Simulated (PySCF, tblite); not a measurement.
# CH₄N−: protonation, part 4 of 4

tblite 0.8.0 and PySCF 2.14.0. Atoms count from 0. Earlier steps stand in the parts before.

## 24. Single point (CH5N, [CH2-][NH3+]): wavefunction

Geometry: PBE0-D3(BJ)/ma-def2-SVP.

What the job is given:

```
{"job": {"kind": "sp", "xc": "CCSD(T)", "basis": "ma-def2-TZVP", "grid": 2}, "charge": 0, "multiplicity": 1}
C     -0.795388     0.307315     0.136899
N      0.691232     0.010573     0.202877
H     -1.240869    -0.250781     0.979556
H     -1.140195    -0.161552    -0.802123
H      1.145053     0.479808    -0.582450
H      1.050237    -0.968048     0.202305
H      1.075872     0.455182     1.037669
```

Method: wavefunction single point, frozen core, gas phase.

The program printed:

```text
final grid: 49064 points
cycle   1  E = -95.0917806992  dE =  1.314e-01  |g| = 4.165e-01  |ddm| = 1.587e+00
cycle   2  E = -95.1358278337  dE = -4.405e-02  |g| = 2.057e-01  |ddm| = 5.461e-01
cycle   3  E = -95.1447320973  dE = -8.904e-03  |g| = 4.005e-02  |ddm| = 1.284e-01
cycle   4  E = -95.1453892181  dE = -6.571e-04  |g| = 9.864e-03  |ddm| = 5.458e-02
cycle   5  E = -95.1454638300  dE = -7.461e-05  |g| = 3.682e-03  |ddm| = 2.841e-02
cycle   6  E = -95.1454753722  dE = -1.154e-05  |g| = 1.419e-03  |ddm| = 1.188e-02
cycle   7  E = -95.1454780296  dE = -2.657e-06  |g| = 3.878e-04  |ddm| = 7.802e-03
cycle   8  E = -95.1454783278  dE = -2.982e-07  |g| = 9.020e-05  |ddm| = 3.195e-03
cycle   9  E = -95.1454783445  dE = -1.665e-08  |g| = 2.645e-05  |ddm| = 6.415e-04
cycle  10  E = -95.1454783457  dE = -1.250e-09  |g| = 9.049e-06  |ddm| = 1.330e-04
converged SCF energy = -95.1454783457
E(HF, exact integrals) = -95.1454911383
E(MP2) = -95.5389938262
E(CCSD) = -95.5651861993
E(CCSD(T)) = -95.5799582066
T1 diagnostic = 0.0100
```

Wall time 20 s (1 thread of Arm Neoverse V2, shared host); peak memory 0.78 GiB.

## 25. Protonation: CCSD(T)/ma-def2-TZVP

This step combines the energies above: geometries from PBE0-D3(BJ)/ma-def2-SVP, zero-point and thermal terms from PBE0-D3(BJ)/ma-def2-SVP.

What the job is given:

```
{"job": {"kind": "pa", "geom": {"xc": "PBE0", "basis": "ma-def2-SVP", "d3": "d3bj", "grid": 1}, "hess": 1, "level": {"xc": "CCSD(T)", "basis": "ma-def2-TZVP"}}, "charge": -1, "multiplicity": 1}
C     -0.699824     0.315368     0.110951
N      0.730073    -0.032438     0.240893
H     -1.292788    -0.273996     0.845014
H     -1.105443     0.087685    -0.907190
H      1.321236     0.747514    -0.029049
H      1.052204    -0.840020    -0.305426
```

Output (the driver's rows laid out field by field):

```text
protonation site by site, CCSD(T)/ma-def2-TZVP // PBE0-D3(BJ)/ma-def2-SVP

row 1
  formula                 CH5N
  charge                  0
  multiplicity            1
  smiles                  CN
  kept                    yes
  pieces                  1
  point_group             Cs
  atom                    0
  element                 C
  electronic              1790.2
  enthalpy                1753.71
  free_energy             1722.14
  share_gas               1.0

row 2
  formula                 CH5N
  charge                  0
  multiplicity            1
  smiles                  [CH2-][NH3+]
  kept                    yes
  pieces                  1
  point_group             Cs
  atom                    1
  element                 N
  electronic              1515.71
  enthalpy                1481.57
  free_energy             1450.15
  share_gas               2.236e-48
```

Run time: 56 s. Hardware: 1 thread of Arm Neoverse V2, shared host; peak memory 0.78 GiB.

Energy given off on adding a proton (kJ/mol, gas phase, 298 K for the thermal columns):

```csv
site,product,electronic,enthalpy,free energy
C0,CN,1790.2,1753.7,1722.1
N1,[CH2-][NH3+],1515.7,1481.6,1450.2
```

## 26. Single point (CH₄N−): wavefunction

Geometry: PBE0-D3(BJ)/ma-def2-SVP.

What the job is given:

```
{"job": {"kind": "sp", "xc": "MP2", "basis": "ma-def2-TZVP", "grid": 2}, "charge": -1, "multiplicity": 1}
C     -0.699824     0.315368     0.110951
N      0.730073    -0.032438     0.240893
H     -1.292788    -0.273996     0.845014
H     -1.105443     0.087685    -0.907190
H      1.321236     0.747514    -0.029049
H      1.052204    -0.840020    -0.305426
```

Method: wavefunction single point, frozen core, gas phase.

The program printed:

```text
final grid: 43688 points
cycle   1  E = -94.5105846464  dE = -3.132e-02  |g| = 3.640e-01  |ddm| = 1.608e+00
cycle   2  E = -94.5460656081  dE = -3.548e-02  |g| = 2.154e-01  |ddm| = 7.899e-01
cycle   3  E = -94.5575253853  dE = -1.146e-02  |g| = 3.570e-02  |ddm| = 2.284e-01
cycle   4  E = -94.5583748456  dE = -8.495e-04  |g| = 1.196e-02  |ddm| = 9.969e-02
cycle   5  E = -94.5585411713  dE = -1.663e-04  |g| = 5.861e-03  |ddm| = 6.427e-02
cycle   6  E = -94.5585840693  dE = -4.290e-05  |g| = 2.530e-03  |ddm| = 4.080e-02
cycle   7  E = -94.5586001911  dE = -1.612e-05  |g| = 9.810e-04  |ddm| = 4.136e-02
cycle   8  E = -94.5586025656  dE = -2.375e-06  |g| = 2.964e-04  |ddm| = 2.251e-02
cycle   9  E = -94.5586028940  dE = -3.284e-07  |g| = 1.227e-04  |ddm| = 1.041e-02
cycle  10  E = -94.5586029520  dE = -5.800e-08  |g| = 4.332e-05  |ddm| = 4.855e-03
cycle  11  E = -94.5586029580  dE = -5.959e-09  |g| = 1.373e-05  |ddm| = 1.432e-03
converged SCF energy = -94.5586029580
E(HF, exact integrals) = -94.5586242071
E(MP2) = -94.9662086978
```

It took 1 s on 1 thread of Arm Neoverse V2, shared host.

## 27. Single point (CH5N, CN): wavefunction

Geometry: PBE0-D3(BJ)/ma-def2-SVP.

What the job is given:

```
{"job": {"kind": "sp", "xc": "MP2", "basis": "ma-def2-TZVP", "grid": 2}, "charge": 0, "multiplicity": 1}
C     -0.671095     0.305514     0.104780
N      0.747133     0.055006     0.248602
H     -1.239390    -0.411247     0.718025
H     -1.066112     0.243829    -0.929885
H      1.304460     0.718680    -0.282075
H      1.000708    -0.876864    -0.067757
H     -0.912008     1.308631     0.490321
```

Level: wavefunction single point, frozen core, gas phase.

The program printed:

```text
final grid: 49064 points
cycle   1  E = -95.2318800183  dE =  3.758e-02  |g| = 2.767e-01  |ddm| = 1.549e+00
cycle   2  E = -95.2522428102  dE = -2.036e-02  |g| = 8.373e-02  |ddm| = 2.883e-01
cycle   3  E = -95.2539216002  dE = -1.679e-03  |g| = 3.047e-02  |ddm| = 7.246e-02
cycle   4  E = -95.2541788323  dE = -2.572e-04  |g| = 6.268e-03  |ddm| = 2.226e-02
cycle   5  E = -95.2541933345  dE = -1.450e-05  |g| = 1.744e-03  |ddm| = 7.629e-03
cycle   6  E = -95.2541950919  dE = -1.757e-06  |g| = 6.169e-04  |ddm| = 3.023e-03
cycle   7  E = -95.2541953623  dE = -2.703e-07  |g| = 1.961e-04  |ddm| = 1.278e-03
cycle   8  E = -95.2541954022  dE = -3.989e-08  |g| = 3.828e-05  |ddm| = 5.374e-04
cycle   9  E = -95.2541954036  dE = -1.402e-09  |g| = 8.190e-06  |ddm| = 1.466e-04
converged SCF energy = -95.2541954036
E(HF, exact integrals) = -95.2542097175
E(MP2) = -95.6444085427
```

Run time: 1.2 s. Hardware: 1 thread of Arm Neoverse V2, shared host.

## 28. Single point (CH5N, [CH2-][NH3+]): wavefunction

Geometry: PBE0-D3(BJ)/ma-def2-SVP.

What the job is given:

```
{"job": {"kind": "sp", "xc": "MP2", "basis": "ma-def2-TZVP", "grid": 2}, "charge": 0, "multiplicity": 1}
C     -0.795388     0.307315     0.136899
N      0.691232     0.010573     0.202877
H     -1.240869    -0.250781     0.979556
H     -1.140195    -0.161552    -0.802123
H      1.145053     0.479808    -0.582450
H      1.050237    -0.968048     0.202305
H      1.075872     0.455182     1.037669
```

Method: wavefunction single point, frozen core, gas phase.

The program printed:

```text
final grid: 49064 points
cycle   1  E = -95.0917806992  dE =  1.314e-01  |g| = 4.165e-01  |ddm| = 1.587e+00
cycle   2  E = -95.1358278337  dE = -4.405e-02  |g| = 2.057e-01  |ddm| = 5.461e-01
cycle   3  E = -95.1447320973  dE = -8.904e-03  |g| = 4.005e-02  |ddm| = 1.284e-01
cycle   4  E = -95.1453892181  dE = -6.571e-04  |g| = 9.864e-03  |ddm| = 5.458e-02
cycle   5  E = -95.1454638300  dE = -7.461e-05  |g| = 3.682e-03  |ddm| = 2.841e-02
cycle   6  E = -95.1454753722  dE = -1.154e-05  |g| = 1.419e-03  |ddm| = 1.188e-02
cycle   7  E = -95.1454780296  dE = -2.657e-06  |g| = 3.878e-04  |ddm| = 7.802e-03
cycle   8  E = -95.1454783278  dE = -2.982e-07  |g| = 9.020e-05  |ddm| = 3.195e-03
cycle   9  E = -95.1454783445  dE = -1.665e-08  |g| = 2.645e-05  |ddm| = 6.415e-04
cycle  10  E = -95.1454783457  dE = -1.250e-09  |g| = 9.049e-06  |ddm| = 1.330e-04
converged SCF energy = -95.1454783457
E(HF, exact integrals) = -95.1454911383
E(MP2) = -95.5389938946
```

Wall time 1.1 s (1 thread of Arm Neoverse V2, shared host).

## 29. Protonation: MP2/ma-def2-TZVP

This step combines the energies above: geometries from PBE0-D3(BJ)/ma-def2-SVP, zero-point and thermal terms from PBE0-D3(BJ)/ma-def2-SVP.

What the job is given:

```
{"job": {"kind": "pa", "geom": {"xc": "PBE0", "basis": "ma-def2-SVP", "d3": "d3bj", "grid": 1}, "hess": 1, "level": {"xc": "MP2", "basis": "ma-def2-TZVP"}}, "charge": -1, "multiplicity": 1}
C     -0.699824     0.315368     0.110951
N      0.730073    -0.032438     0.240893
H     -1.292788    -0.273996     0.845014
H     -1.105443     0.087685    -0.907190
H      1.321236     0.747514    -0.029049
H      1.052204    -0.840020    -0.305426
```

Output (the driver's rows laid out field by field):

```text
protonation site by site, MP2/ma-def2-TZVP // PBE0-D3(BJ)/ma-def2-SVP

row 1
  formula                 CH5N
  charge                  0
  multiplicity            1
  smiles                  CN
  kept                    yes
  pieces                  1
  point_group             Cs
  atom                    0
  element                 C
  electronic              1780.61
  enthalpy                1744.13
  free_energy             1712.56
  share_gas               1.0

row 2
  formula                 CH5N
  charge                  0
  multiplicity            1
  smiles                  [CH2-][NH3+]
  kept                    yes
  pieces                  1
  point_group             Cs
  atom                    1
  element                 N
  electronic              1503.85
  enthalpy                1469.7
  free_energy             1438.28
  share_gas               8.876e-49
```

Run time: 3.5 s. Hardware: 1 thread of Arm Neoverse V2, shared host.

Energy given off on adding a proton (kJ/mol, gas phase, 298 K for the thermal columns):

```csv
site,product,electronic,enthalpy,free energy
C0,CN,1780.6,1744.1,1712.6
N1,[CH2-][NH3+],1503.8,1469.7,1438.3
```

## 30. Single point (CH4N−): HF/ma-def2-TZVP

Geometry: PBE0-D3(BJ)/ma-def2-SVP.

What the job is given:

```
{"job": {"kind": "sp", "xc": "HF", "basis": "ma-def2-TZVP", "grid": 2}, "charge": -1, "multiplicity": 1}
C     -0.699824     0.315368     0.110951
N      0.730073    -0.032438     0.240893
H     -1.292788    -0.273996     0.845014
H     -1.105443     0.087685    -0.907190
H      1.321236     0.747514    -0.029049
H      1.052204    -0.840020    -0.305426
```

The program printed:

```text
final grid: 43688 points
cycle   1  E = -94.5105846464  dE = -3.132e-02  |g| = 3.640e-01  |ddm| = 1.608e+00
cycle   2  E = -94.5460656081  dE = -3.548e-02  |g| = 2.154e-01  |ddm| = 7.899e-01
cycle   3  E = -94.5575253853  dE = -1.146e-02  |g| = 3.570e-02  |ddm| = 2.284e-01
cycle   4  E = -94.5583748456  dE = -8.495e-04  |g| = 1.196e-02  |ddm| = 9.969e-02
cycle   5  E = -94.5585411713  dE = -1.663e-04  |g| = 5.861e-03  |ddm| = 6.427e-02
cycle   6  E = -94.5585840693  dE = -4.290e-05  |g| = 2.530e-03  |ddm| = 4.080e-02
cycle   7  E = -94.5586001911  dE = -1.612e-05  |g| = 9.810e-04  |ddm| = 4.136e-02
cycle   8  E = -94.5586025656  dE = -2.375e-06  |g| = 2.964e-04  |ddm| = 2.251e-02
cycle   9  E = -94.5586028940  dE = -3.284e-07  |g| = 1.227e-04  |ddm| = 1.041e-02
cycle  10  E = -94.5586029520  dE = -5.800e-08  |g| = 4.332e-05  |ddm| = 4.855e-03
cycle  11  E = -94.5586029580  dE = -5.959e-09  |g| = 1.373e-05  |ddm| = 1.432e-03
converged SCF energy = -94.5586029580
```

Wall time 0.23 s (1 thread of Arm Neoverse V2, shared host).

## 31. Single point (CH5N, CN): HF/ma-def2-TZVP

Geometry: PBE0-D3(BJ)/ma-def2-SVP.

What the job is given:

```
{"job": {"kind": "sp", "xc": "HF", "basis": "ma-def2-TZVP", "grid": 2}, "charge": 0, "multiplicity": 1}
C     -0.671095     0.305514     0.104780
N      0.747133     0.055006     0.248602
H     -1.239390    -0.411247     0.718025
H     -1.066112     0.243829    -0.929885
H      1.304460     0.718680    -0.282075
H      1.000708    -0.876864    -0.067757
H     -0.912008     1.308631     0.490321
```

The program printed:

```text
final grid: 49064 points
cycle   1  E = -95.2318800183  dE =  3.758e-02  |g| = 2.767e-01  |ddm| = 1.549e+00
cycle   2  E = -95.2522428102  dE = -2.036e-02  |g| = 8.373e-02  |ddm| = 2.883e-01
cycle   3  E = -95.2539216002  dE = -1.679e-03  |g| = 3.047e-02  |ddm| = 7.246e-02
cycle   4  E = -95.2541788323  dE = -2.572e-04  |g| = 6.268e-03  |ddm| = 2.226e-02
cycle   5  E = -95.2541933345  dE = -1.450e-05  |g| = 1.744e-03  |ddm| = 7.629e-03
cycle   6  E = -95.2541950919  dE = -1.757e-06  |g| = 6.169e-04  |ddm| = 3.023e-03
cycle   7  E = -95.2541953623  dE = -2.703e-07  |g| = 1.961e-04  |ddm| = 1.278e-03
cycle   8  E = -95.2541954022  dE = -3.989e-08  |g| = 3.828e-05  |ddm| = 5.374e-04
cycle   9  E = -95.2541954036  dE = -1.402e-09  |g| = 8.190e-06  |ddm| = 1.466e-04
converged SCF energy = -95.2541954036
```

Wall time 0.25 s (1 thread of Arm Neoverse V2, shared host).

## 32. Single point (CH5N, [CH2-][NH3+]): HF/ma-def2-TZVP

Geometry: PBE0-D3(BJ)/ma-def2-SVP.

What the job is given:

```
{"job": {"kind": "sp", "xc": "HF", "basis": "ma-def2-TZVP", "grid": 2}, "charge": 0, "multiplicity": 1}
C     -0.795388     0.307315     0.136899
N      0.691232     0.010573     0.202877
H     -1.240869    -0.250781     0.979556
H     -1.140195    -0.161552    -0.802123
H      1.145053     0.479808    -0.582450
H      1.050237    -0.968048     0.202305
H      1.075872     0.455182     1.037669
```

The program printed:

```text
final grid: 49064 points
cycle   1  E = -95.0917806992  dE =  1.314e-01  |g| = 4.165e-01  |ddm| = 1.587e+00
cycle   2  E = -95.1358278337  dE = -4.405e-02  |g| = 2.057e-01  |ddm| = 5.461e-01
cycle   3  E = -95.1447320973  dE = -8.904e-03  |g| = 4.005e-02  |ddm| = 1.284e-01
cycle   4  E = -95.1453892181  dE = -6.571e-04  |g| = 9.864e-03  |ddm| = 5.458e-02
cycle   5  E = -95.1454638300  dE = -7.461e-05  |g| = 3.682e-03  |ddm| = 2.841e-02
cycle   6  E = -95.1454753722  dE = -1.154e-05  |g| = 1.419e-03  |ddm| = 1.188e-02
cycle   7  E = -95.1454780296  dE = -2.657e-06  |g| = 3.878e-04  |ddm| = 7.802e-03
cycle   8  E = -95.1454783278  dE = -2.982e-07  |g| = 9.020e-05  |ddm| = 3.195e-03
cycle   9  E = -95.1454783445  dE = -1.665e-08  |g| = 2.645e-05  |ddm| = 6.415e-04
cycle  10  E = -95.1454783457  dE = -1.250e-09  |g| = 9.049e-06  |ddm| = 1.330e-04
converged SCF energy = -95.1454783457
```

Run time: 0.26 s. Hardware: 1 thread of Arm Neoverse V2, shared host.

## 33. Protonation: HF/ma-def2-TZVP

This step combines the energies above: geometries from PBE0-D3(BJ)/ma-def2-SVP, zero-point and thermal terms from PBE0-D3(BJ)/ma-def2-SVP.

What the job is given:

```
{"job": {"kind": "pa", "geom": {"xc": "PBE0", "basis": "ma-def2-SVP", "d3": "d3bj", "grid": 1}, "hess": 1, "level": {"xc": "HF", "basis": "ma-def2-TZVP"}}, "charge": -1, "multiplicity": 1}
C     -0.699824     0.315368     0.110951
N      0.730073    -0.032438     0.240893
H     -1.292788    -0.273996     0.845014
H     -1.105443     0.087685    -0.907190
H      1.321236     0.747514    -0.029049
H      1.052204    -0.840020    -0.305426
```

Output (the driver's rows laid out field by field):

```text
protonation site by site, HF/ma-def2-TZVP // PBE0-D3(BJ)/ma-def2-SVP

row 1
  formula                 CH5N
  charge                  0
  multiplicity            1
  smiles                  CN
  kept                    yes
  pieces                  1
  point_group             Cs
  atom                    0
  element                 C
  electronic              1826.28
  enthalpy                1789.79
  free_energy             1758.22
  share_gas               1.0

row 2
  formula                 CH5N
  charge                  0
  multiplicity            1
  smiles                  [CH2-][NH3+]
  kept                    yes
  pieces                  1
  point_group             Cs
  atom                    1
  element                 N
  electronic              1540.84
  enthalpy                1506.69
  free_energy             1475.28
  share_gas               2.698e-50
```

Run time: 0.84 s. Hardware: 1 thread of Arm Neoverse V2, shared host.

Energy given off on adding a proton (kJ/mol, gas phase, 298 K for the thermal columns):

```csv
site,product,electronic,enthalpy,free energy
C0,CN,1826.3,1789.8,1758.2
N1,[CH2-][NH3+],1540.8,1506.7,1475.3
```

## 34. What came out

The summary covers parts 1 to 4.

| quantity | value |
| --- | --- |
| strongest single infrared mode (GFN2-xTB) | 2144 cm⁻¹, 973 km/mol |
| zero-point energy (GFN2-xTB) | 28.0 kcal/mol |
| point group | C1 |
| rotational constants (main isotopes) | 134.83, 23.73, 23.51 GHz |
| proton affinity (−ΔH), C0 (M06-2X/ma-def2-TZVP) | 1745.8 kJ/mol |
| proton affinity (−ΔH), N1 (M06-2X/ma-def2-TZVP) | 1475.6 kJ/mol |
| proton affinity (−ΔH), C0 (CCSD(T)/ma-def2-TZVP) | 1753.7 kJ/mol |
| proton affinity (−ΔH), N1 (CCSD(T)/ma-def2-TZVP) | 1481.6 kJ/mol |
| proton affinity (−ΔH), C0 (MP2/ma-def2-TZVP) | 1744.1 kJ/mol |
| proton affinity (−ΔH), N1 (MP2/ma-def2-TZVP) | 1469.7 kJ/mol |
| proton affinity (−ΔH), C0 (HF/ma-def2-TZVP) | 1789.8 kJ/mol |
| proton affinity (−ΔH), N1 (HF/ma-def2-TZVP) | 1506.7 kJ/mol |

What this shows: All 12 modes are real, so the xTB geometry is a minimum. The strongest single mode, at 2144 cm⁻¹, moves mainly H3. Unscaled tight-binding wavenumbers are off by several per cent, some by more. Its intensities can rank the bands wrongly. Relaxing lowered the energy by 0.131 eV in 6 steps; the close pair that moved most is C0–H3, from 1.166 to 1.119 Å (PBE0/ma-def2-SVP). At M06-2X/ma-def2-TZVP the proton affinity (−ΔH) runs from 1475.6 kJ/mol (N1) to 1745.8 kJ/mol (C0). At CCSD(T)/ma-def2-TZVP the proton affinity (−ΔH) runs from 1481.6 kJ/mol (N1) to 1753.7 kJ/mol (C0). At MP2/ma-def2-TZVP the proton affinity (−ΔH) runs from 1469.7 kJ/mol (N1) to 1744.1 kJ/mol (C0). At HF/ma-def2-TZVP the proton affinity (−ΔH) runs from 1506.7 kJ/mol (N1) to 1789.8 kJ/mol (C0).
